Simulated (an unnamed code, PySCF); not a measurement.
Atom: oxygen atom, O (charge 0, triplet).

Quantity: ionisation energy (to the quartet state of charge +1; each state is the SCF solution reached for its spin), in eV. Valence correlation only, unless marked. Open shells are spin-unrestricted. Spin-orbit coupling is left out. No relativistic terms. Basis-set limits of correlation are two-point, X^-3; Hartree-Fock from the larger set. [CCSD(T)-MP2]/basis is that difference in the basis named.

```csv
level,program,ionisation energy (eV)
HF/def2-TZVPPD,unnamed code,12.02
SCS-MP2/aug-cc-pVDZ,unnamed code,13.11
SCS-MP2/aug-cc-pVQZ,unnamed code,13.56
CCSD/def2-SVPD,unnamed code,13.19
CCSD(T)/aug-cc-pVTZ,unnamed code,13.42
"RI-MP2/CBS(aug-cc-pVTZ,aug-cc-pVQZ)+[CCSD(T)-MP2]/aug-cc-pVTZ",unnamed code,13.59
"CCSD(T)/CBS(aug-cc-pVTZ,aug-cc-pVQZ)",unnamed code,13.59
```

For comparison, minus the highest occupied orbital energy (PySCF): 14.18 eV at HF/def2-TZVPD, 7.73 eV at BP86/def2-TZVPD, 10.44 eV at MN15/def2-TZVPD.

The unnamed code is an electronic-structure program.
